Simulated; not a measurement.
## Molecular dynamics, step by step

CHClF$_{3}$ (SMILES [Cl-].FC(F)F) (charge -1), singlet, PBE0-D4/def2-SVPD. Settings (timestep in fs, temperature in K; T counts 12 degrees of freedom):

```yaml
hamiltonian: {xc: pbe0, dispersion: d4}
md: {n_steps: 30, timestep: 0.5, temperature: 1500, ensemble: nvt_nose_hoover, seed: 564, initial_velocities: maxwell_boltzmann}
```

Start (the SMILES describes the start alone):

```tsv
atom	x (Å)	y (Å)	z (Å)
Cl1	-0.0273	0.1672	-2.8273
F2	1.2309	-0.3100	0.9618
C3	0.0047	-0.0286	0.4834
F4	-0.8200	-0.9888	0.9414
F5	-0.3823	1.1234	1.0623
H6	-0.0060	0.0369	-0.6216
```

```json
{"step": "0", "time (fs)": "0.00", "potential energy less the start (meV)": "0.0", "kinetic energy (meV)": "775.6", "T (K)": "1500"}
{"step": "2", "time (fs)": "1.00", "potential energy less the start (meV)": "48.6", "kinetic energy (meV)": "727.7", "T (K)": "1407"}
{"step": "4", "time (fs)": "2.00", "potential energy less the start (meV)": "135.3", "kinetic energy (meV)": "642.2", "T (K)": "1242"}
{"step": "6", "time (fs)": "3.00", "potential energy less the start (meV)": "196.1", "kinetic energy (meV)": "581.3", "T (K)": "1124"}
{"step": "8", "time (fs)": "4.00", "potential energy less the start (meV)": "231.8", "kinetic energy (meV)": "544.9", "T (K)": "1054"}
{"step": "10", "time (fs)": "5.00", "potential energy less the start (meV)": "286.2", "kinetic energy (meV)": "490.4", "T (K)": "949"}
{"step": "12", "time (fs)": "6.00", "potential energy less the start (meV)": "369.3", "kinetic energy (meV)": "408.1", "T (K)": "789"}
{"step": "14", "time (fs)": "7.00", "potential energy less the start (meV)": "453.2", "kinetic energy (meV)": "324.7", "T (K)": "628"}
{"step": "16", "time (fs)": "8.00", "potential energy less the start (meV)": "508.1", "kinetic energy (meV)": "270.3", "T (K)": "523"}
{"step": "18", "time (fs)": "9.00", "potential energy less the start (meV)": "518.8", "kinetic energy (meV)": "259.6", "T (K)": "502"}
{"step": "20", "time (fs)": "10.00", "potential energy less the start (meV)": "487.9", "kinetic energy (meV)": "290.4", "T (K)": "562"}
{"step": "22", "time (fs)": "11.00", "potential energy less the start (meV)": "434.4", "kinetic energy (meV)": "343.6", "T (K)": "665"}
{"step": "24", "time (fs)": "12.00", "potential energy less the start (meV)": "388.5", "kinetic energy (meV)": "389.5", "T (K)": "753"}
{"step": "26", "time (fs)": "13.00", "potential energy less the start (meV)": "371.3", "kinetic energy (meV)": "407.4", "T (K)": "788"}
{"step": "28", "time (fs)": "14.00", "potential energy less the start (meV)": "364.3", "kinetic energy (meV)": "415.6", "T (K)": "804"}
{"step": "30", "time (fs)": "15.00", "potential energy less the start (meV)": "325.1", "kinetic energy (meV)": "455.3", "T (K)": "881"}
```

Step 4, positions (Å) and forces (eV/Å):

```
atom       x       y       z      Fx      Fy      Fz
 Cl1  -0.030   0.169  -2.842   0.017  -0.010   0.040
  F2   1.225  -0.299   0.981   0.403  -0.158  -0.233
  C3   0.033  -0.021   0.457  -1.262  -0.789   3.827
  F4  -0.835  -0.996   0.955   0.804   0.692  -0.738
  F5  -0.375   1.113   1.073   0.107  -0.053  -0.742
  H6   0.021  -0.011  -0.598  -0.068   0.317  -2.153
```

Step 10, positions (Å) and forces (eV/Å):

```
atom       x       y       z      Fx      Fy      Fz
 Cl1  -0.034   0.172  -2.865   0.041  -0.033   0.108
  F2   1.217  -0.282   1.009   1.075  -0.480  -0.248
  C3   0.068  -0.014   0.439  -2.522  -1.206   2.443
  F4  -0.855  -1.003   0.973   1.411   1.043  -1.233
  F5  -0.365   1.097   1.086   0.084   0.146  -1.265
  H6   0.057  -0.059  -0.688  -0.088   0.530   0.195
```

Step 20, positions (Å) and forces (eV/Å):

| atom | x | y | z | Fx | Fy | Fz |
| --- | --- | --- | --- | --- | --- | --- |
| Cl1 | -0.040 | 0.176 | -2.902 | 0.064 | -0.037 | 0.235 |
| F2 | 1.217 | -0.260 | 1.054 | 1.356 | -1.006 | -0.375 |
| C3 | 0.085 | -0.022 | 0.442 | -2.641 | -1.059 | 1.319 |
| F4 | -0.873 | -1.005 | 0.990 | 1.765 | 1.018 | -1.509 |
| F5 | -0.346 | 1.074 | 1.095 | -0.369 | 0.789 | -1.244 |
| H6 | 0.097 | -0.041 | -0.751 | -0.175 | 0.295 | 1.574 |

Last step (30):

| atom | x (Å) | y (Å) | z (Å) |
| --- | --- | --- | --- |
| Cl1 | -0.0465 | 0.1798 | -2.9380 |
| F2 | 1.2318 | -0.2510 | 1.0932 |
| C3 | 0.0515 | -0.0504 | 0.4835 |
| F4 | -0.8696 | -0.9944 | 0.9874 |
| F5 | -0.3329 | 1.0601 | 1.0889 |
| H6 | 0.0992 | 0.0397 | -0.5734 |

Hardware: 4 CPU threads of an Arm Neoverse V1, shared host. Wall time about 40 s.
